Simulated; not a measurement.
The first iterations of a band of CH4BCl + H (8 atoms, charge 0, multiplicity 2).

Computed with an electronic-structure code, UKS BHLYP-D4/6-31G*.

```json
{"movable images": "7", "climbing image": "yes", "spring": "5.0 eV/Å²", "optimiser": "quadratic models (default)", "start path": "through a guess of the saddle point", "force threshold": "0.05 eV/Å", "iteration limit": "60", "end points": "relaxed"}
```

Image 0:

```xyz
8
Properties=species:S:1:pos:R:3
B 0.018 0.002 -0.172
H -0.055 -0.161 0.999
C 1.371 0.025 -0.933
H 1.799 -0.981 -0.897
H 1.301 0.326 -1.973
H 2.089 0.664 -0.420
Cl -1.517 0.183 -1.013
H -0.111 -0.058 3.564
```

Image 8:

```xyz
8
Properties=species:S:1:pos:R:3
B -0.176 0.095 -0.555
H 0.009 -0.051 2.403
C 1.318 0.046 -0.969
H 1.615 -1.005 -0.981
H 1.501 0.448 -1.965
H 1.964 0.545 -0.252
Cl -1.532 0.030 -1.640
H 0.194 -0.108 3.114
```

| iteration | highest image above the first end (eV) | largest band force component (eV/Å) |
| --- | --- | --- |
| 1 | 0.670 | 2.466 |
| 2 | 0.686 | 1.495 |
| 3 | 0.556 | 1.328 |
| 4 | 0.399 | 0.649 |

**Question.** Does the band converge within its limit, and where does its top end?

**Answer.** It converged. It ended after 14 iterations with the highest image 0.460 eV above the first end. A vibrational analysis at the climbing image gives one clearly imaginary mode, 1135i cm⁻¹: a first-order saddle point.

Run time: 5.6 min on 1 thread of Arm Neoverse V1, on a shared host, peak memory 0.14 GiB.
